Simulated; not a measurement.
Working through a ranking of conformers of C₃H₆F₂O, SMILES OCCC(F)F

With the program through its Python package.

Notebook, run cell by cell (the value of a cell's last expression is shown):

**Cell 1**
```python
import dft as az
from rdkit import Chem
from rdkit.Chem import AllChem
```

**Cell 2**
```python
rd = Chem.AddHs(Chem.MolFromSmiles("OCCC(F)F"))
ids = list(AllChem.EmbedMultipleConfs(rd, numConfs=20, randomSeed=387, pruneRmsThresh=0.4))
field = [energy for _, energy in AllChem.MMFFOptimizeMoleculeConfs(rd)]
distinct = {round(e, 2): i for i, e in zip(ids, field)}
chosen = sorted(distinct.items())[:4]
found = []
for force_field, index in chosen:
    geometry = az.Crystal.molecule()
    for atom, xyz in zip(rd.GetAtoms(), rd.GetConformer(index).GetPositions()):
        geometry = geometry.atom(atom.GetSymbol(), xyz.round(5).tolist())
    calculation = geometry.calculation().basis(gaussian="def2-SVP").functional("pbe0")
    found.append(calculation.run(threads=1).report["free_energy_ev"])
print("conformer   MMFF (kcal/mol)   this level (eV)")
for (force_field, index), e in zip(chosen, found):
    print(f"{index:9d} {force_field - chosen[0][0]:17.2f} {(e - min(found)):17.3f}")
```
Output:
```text
conformer   MMFF (kcal/mol)   this level (eV)
        2              0.00             0.000
        0              1.34             0.067
        3              2.19             0.092
        5              4.54             0.132
```

The conformers keep their force-field geometries. Finished in 17 s on 1 thread of Arm Neoverse V1, with other jobs on the host, peak memory 0.35 GiB.
